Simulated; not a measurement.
Debugging the interaction energy of a dimer with the counterpoise correction of CH3NS, SMILES N=CS (Python API).

The script, `dimer_ch3ns.py`:
```python
"""Binding of a CH3NS dimer at a trial geometry."""

import dft as az

FIRST = [
    ("N", (-1.0201, -0.7279, -0.5765)),
    ("C", (-0.1025, 0.0119, -0.1138)),
    ("S", (0.6279, -0.4767, 1.3599)),
    ("H", (-1.3303, -0.2534, -1.4647)),
    ("H", (0.2704, 0.9142, -0.6392)),
    ("H", (1.5546, 0.532, 1.4344)),
]
SECOND = [
    ("N", (1.2216, -2.4816, -2.7737)),
    ("C", (0.9622, -1.2497, -2.6374)),
    ("S", (2.291, -0.1643, -2.6514)),
    ("H", (0.2853, -2.9631, -2.7316)),
    ("H", (-0.0704, -0.8532, -2.5612)),
    ("H", (1.5659, 0.9954, -2.5457)),
]

def energy(atoms, ghosts=()):
    molecule = az.Crystal.molecule()
    for symbol, xyz in atoms:
        molecule = molecule.atom(symbol, xyz)
    calc = molecule.calculation().basis("cc-pVDZ").functional("pbe0")
    deck = calc.input()
    if ghosts:
        deck = deck.set(az.key.basis.gaussian.ghost_atoms, [{"symbol": s, "position_ang": list(xyz)} for s, xyz in ghosts])
    return az.Session.from_dict(deck).plan().execute().report["free_energy_ev"]


def main() -> None:
    # ghost atoms carry the functions of the partner
    both = energy(FIRST + SECOND)
    alone = energy(FIRST) + energy(SECOND)
    ghosted = energy(FIRST, SECOND) + energy(SECOND, FIRST)
    print(f"dimer {both:.6f} eV")
    print(f"interaction, uncorrected   {96.485332 * (both - alone):8.3f} kJ/mol")
    print(f"interaction, counterpoise  {96.485332 * (both - ghosted):8.3f} kJ/mol")
    print(f"basis-set superposition    {96.485332 * (alone - ghosted):8.3f} kJ/mol")


if __name__ == "__main__":
    main()
```

`python dimer_ch3ns.py` gives:
```text
Traceback (most recent call last):
  File "dimer_ch3ns.py", line 45, in <module>
    main()
    ~~~~^^
  File "dimer_ch3ns.py", line 35, in main
    both = energy(FIRST + SECOND)
  File "dimer_ch3ns.py", line 26, in energy
    calc = molecule.calculation().basis("cc-pVDZ").functional("pbe0")
           ~~~~~~~~~~~~~~~~~~~~~~~~~~~~^^^^^^^^^^^
  ...
dft.errors.InputError: .basis: cutoff (an energy: a number in eV, or e.g. 30 * az.Ry) is a number, got 'cc-pVDZ'
```
(Library frames cut from the traceback.)

What is wrong, and how is it mended?

The fault: the basis name must go under gaussian=. The change:

The script, `dimer_ch3ns.py`:
```python
"""Binding of a CH3NS dimer at a trial geometry."""

import dft as az

FIRST = [
    ("N", (-1.0201, -0.7279, -0.5765)),
    ("C", (-0.1025, 0.0119, -0.1138)),
    ("S", (0.6279, -0.4767, 1.3599)),
    ("H", (-1.3303, -0.2534, -1.4647)),
    ("H", (0.2704, 0.9142, -0.6392)),
    ("H", (1.5546, 0.532, 1.4344)),
]
SECOND = [
    ("N", (1.2216, -2.4816, -2.7737)),
    ("C", (0.9622, -1.2497, -2.6374)),
    ("S", (2.291, -0.1643, -2.6514)),
    ("H", (0.2853, -2.9631, -2.7316)),
    ("H", (-0.0704, -0.8532, -2.5612)),
    ("H", (1.5659, 0.9954, -2.5457)),
]

def energy(atoms, ghosts=()):
    molecule = az.Crystal.molecule()
    for symbol, xyz in atoms:
        molecule = molecule.atom(symbol, xyz)
    calc = (
        molecule.calculation()
        .basis(gaussian="cc-pVDZ")  # the orbital basis, by name
        .functional("pbe0")
    )
    deck = calc.input()
    if ghosts:
        deck = deck.set(az.key.basis.gaussian.ghost_atoms, [{"symbol": s, "position_ang": list(xyz)} for s, xyz in ghosts])
    return az.Session.from_dict(deck).plan().execute().report["free_energy_ev"]


def main() -> None:
    # ghost atoms carry the functions of the partner
    both = energy(FIRST + SECOND)
    alone = energy(FIRST) + energy(SECOND)
    ghosted = energy(FIRST, SECOND) + energy(SECOND, FIRST)
    print(f"dimer {both:.6f} eV")
    print(f"interaction, uncorrected   {96.485332 * (both - alone):8.3f} kJ/mol")
    print(f"interaction, counterpoise  {96.485332 * (both - ghosted):8.3f} kJ/mol")
    print(f"basis-set superposition    {96.485332 * (alone - ghosted):8.3f} kJ/mol")


if __name__ == "__main__":
    main()
```

After the fix:

Running `python dimer_ch3ns.py` prints:
```text
dimer -26807.387962 eV
interaction, uncorrected     22.496 kJ/mol
interaction, counterpoise    28.984 kJ/mol
basis-set superposition       6.488 kJ/mol
```

Reading the output:
- Total energies depend on the basis set; only differences at equal settings carry meaning.
- The dimer is a generated trial pose of unrelaxed monomers, not a minimum, so the figure is no binding energy, and the basis set is small.
- This level lacks the dispersion part of the attraction (electrostatics and induction are there), which can decide the sign where the interaction is weak.
- Run time: 16 s on 1 thread of Arm Neoverse V1, with other jobs on the host, peak memory 0.33 GiB.
